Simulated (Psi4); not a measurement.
# LiCl (SMILES [Li][Cl]) at DSD-PBEP86/cc-pVTZ (density fitting for correlation)

Aim: the vertical singlet–triplet gap of LiCl at DSD-PBEP86/cc-pVTZ (density fitting for correlation), from 2 runs. 

The calculation is run with Psi4 1.11.

1 further run of the same task is left out (it didn't finish).

**1. The structure to begin with**

LiCl: 2 atoms, total charge 0, spin state singlet. As SMILES, `[Li][Cl]`. Geometry: relaxed at PBE0-D4/def2-TZVP.

Bond lengths: Li1–Cl2 2.014 Å.

**2. A single-point energy at DSD-PBEP86/cc-pVTZ (density fitting for correlation)**

input.dat

```
memory 2200 MB

molecule mol {
  Li
  Cl 1 r2

  r2 = 2.013796
  symmetry c1
}

set {
  basis cc-pVTZ
  puream true
  e_convergence 1e-09
  d_convergence 1e-08
  scf_type pk
  dft_radial_points 99
  dft_spherical_points 590
  num_frozen_docc 5
}

result, w = energy("dsd-pbep86", return_wfn=True)
```

On the command line:

```
$ psi4 -i input.dat -o output.dat -n 1
```

output.dat (excerpt; [...] marks lines left out):

```text
[...]
  Running in c1 symmetry.
[...]
  Nuclear repulsion =   13.401574809052159
[...]
  Multiplicity = 1
[...]
  Nalpha       = 10
  Nbeta        = 10
[...]
    Number of basis functions: 64
[...]
   @RKS iter   1:  -467.30613078389473   -3.97211e-01   4.90040e-03 DIIS/ADIIS
[...]
   @RKS iter   9:  -467.36194200017741   -2.27374e-12   1.95908e-09 DIIS
[...]
    Orbital Energies [Eh]
    ---------------------
    Doubly Occupied:
       1A   -103.582374     2A    -10.078333     3A     -7.641580
       4A     -7.641248     5A     -7.641248     6A     -2.321477
       7A     -0.886972     8A     -0.365876     9A     -0.339479
      10A     -0.339479
[...]
  @RKS Final Energy:  -467.36194200017741
   => Energetics <=
    Nuclear Repulsion Energy =             13.4015748090521587
    One-Electron Energy =                -673.7844061025465408
    Two-Electron Energy =                 201.5770696705509977
    DFT Exchange-Correlation Energy =      -8.5561803772339751
    Empirical Dispersion Energy =           0.0000000000000000
    VV10 Nonlocal Energy =                  0.0000000000000000
    Total Energy =                       -467.3619420001774074
[...]
 Multipole Moments:
 ------------------------------------------------------------------------------------
     Multipole            Electronic (a.u.)      Nuclear  (a.u.)        Total (a.u.)
 ------------------------------------------------------------------------------------
 L = 1.  Multiply by 2.5417464519 to convert [e a0] to [Debye]
 Dipole X            :          0.0000000            0.0000000            0.0000000
 Dipole Y            :         -0.0000000            0.0000000           -0.0000000
 Dipole Z            :         -4.0831442            1.3020943           -2.7810500
 Magnitude           :                                                    2.7810500
[...]
```

Run time: 14 s. Hardware: 1 thread of Intel Xeon at 2.50GHz (Skylake/Cascade Lake), shared host; peak memory 0.66 GiB.

**3. The triplet at the same level**

clli.json

```json
{
  "schema_name": "qcschema_input",
  "schema_version": 1,
  "molecule": {
    "schema_name": "qcschema_molecule",
    "schema_version": 2,
    "symbols": ["Li", "Cl"],
    "geometry": [1.61960867, -0.57846406, 0.81409401, -1.61960867, 0.57846406, -0.81409401],
    "molecular_charge": 0,
    "molecular_multiplicity": 3,
    "fix_symmetry": "c1",
    "fix_com": true,
    "fix_orientation": true
  },
  "driver": "energy",
  "model": {
    "method": "dsd-pbep86",
    "basis": "cc-pVTZ"
  },
  "keywords": {
    "reference": "uks",
    "puream": true,
    "e_convergence": 1e-09,
    "d_convergence": 1e-08,
    "scf_type": "pk",
    "dft_radial_points": 99,
    "dft_spherical_points": 590,
    "num_frozen_docc": 5,
    "maxiter": 100
  }
}
```

On the command line:

```
$ psi4 --qcschema clli.json -n 1 --memory 2200MB
```

stdout (excerpt; [...] marks lines left out):

```text
[...]
  Running in c1 symmetry.
[...]
  Nuclear repulsion =   13.401573309362261
[...]
  Multiplicity = 3
[...]
  Nalpha       = 11
  Nbeta        = 9
[...]
    Number of basis functions: 64
[...]
   @UKS iter   1:  -467.17871543118258   -2.69796e-01   2.01505e-03 ADIIS/DIIS
[...]
   @UKS iter  10:  -467.18827989216595   -1.42109e-12   3.09643e-09 DIIS
[...]
   @S^2 Observed:                2.006821734E+00
[...]
    Orbital Energies [Eh]
    ---------------------
    Alpha Occupied:
       1A   -103.816734     2A    -10.310437     3A     -7.891831
       4A     -7.868088     5A     -7.867532     6A     -2.309757
       7A     -1.124753     8A     -0.601632     9A     -0.554259
      10A     -0.531517    11A     -0.150944
    Alpha Virtual:
      12A      0.007324    13A      0.011875    14A      0.019092
      15A      0.082847    16A      0.088136    17A      0.097139
      18A      0.155551    19A      0.157961    20A      0.158757
      21A      0.190901    22A      0.199056    23A      0.212524
      24A      0.323249    25A      0.330839    26A      0.352260
[...]
  @UKS Final Energy:  -467.18827989216595
   => Energetics <=
    Nuclear Repulsion Energy =             13.4015733093622611
    One-Electron Energy =                -670.0634665185069707
    Two-Electron Energy =                 197.9838777431408516
    DFT Exchange-Correlation Energy =      -8.5102644261620650
    Empirical Dispersion Energy =           0.0000000000000000
    VV10 Nonlocal Energy =                  0.0000000000000000
    Total Energy =                       -467.1882798921659514
[...]
 Multipole Moments:
 ------------------------------------------------------------------------------------
     Multipole            Electronic (a.u.)      Nuclear  (a.u.)        Total (a.u.)
 ------------------------------------------------------------------------------------
 L = 1.  Multiply by 2.5417464519 to convert [e a0] to [Debye]
 Dipole X            :         21.2530596          -22.6745214           -1.4214617
 Dipole Y            :         -7.5908035            8.0984968            0.5076933
 Dipole Z            :         10.6828204          -11.3973161           -0.7144957
 Magnitude           :                                                    1.6699731
[...]
```

The result, in JSON:

```text
{
 "driver": "energy",
 "model": {
  "method": "dsd-pbep86",
  "basis": "cc-pVTZ"
 },
 "success": true,
 "return_result": -467.28092954102044,
 "properties": {
  "calcinfo_nbasis": 64,
  "calcinfo_nmo": 64,
  "calcinfo_nalpha": 11,
  "calcinfo_nbeta": 9,
  "calcinfo_natom": 2,
  "nuclear_repulsion_energy": 13.401573309362261,
  "return_energy": -467.28092954102044,
  "scf_one_electron_energy": -670.063466518507,
  "scf_two_electron_energy": 197.98387774314085,
  "scf_xc_energy": -8.510264426162065,
  "scf_dipole_moment": [-1.4214617463931418, 0.5076933386342066, -0.7144957387655282],
  "scf_total_energy": -467.18827989216595,
  "scf_iterations": 10
 }
}
```

It took 17 s on 1 thread of Intel Xeon at 2.50GHz (Skylake/Cascade Lake), shared host; peak memory 0.66 GiB.

**4. Outcome**

At DSD-PBEP86/cc-pVTZ (density fitting for correlation), 5 core orbitals frozen:

```
                                                         quantity          value
                                            singlet: total energy  -467.47442 Eh
                       singlet: HOMO energy (SCF part's orbitals)       -9.24 eV
                       singlet: LUMO energy (SCF part's orbitals)       -0.59 eV
                     singlet: HOMO–LUMO gap (SCF part's orbitals)        8.64 eV
                                            triplet: total energy  -467.28093 Eh
triplet: HOMO energy (SCF part's orbitals) (highest over α and β)       -4.11 eV
                                                    triplet: ⟨S²⟩          2.007
                 vertical energy of the triplet above the singlet       5.265 eV
```

At this shape the triplet lies 5.27 eV (508 kJ/mol) above the singlet.
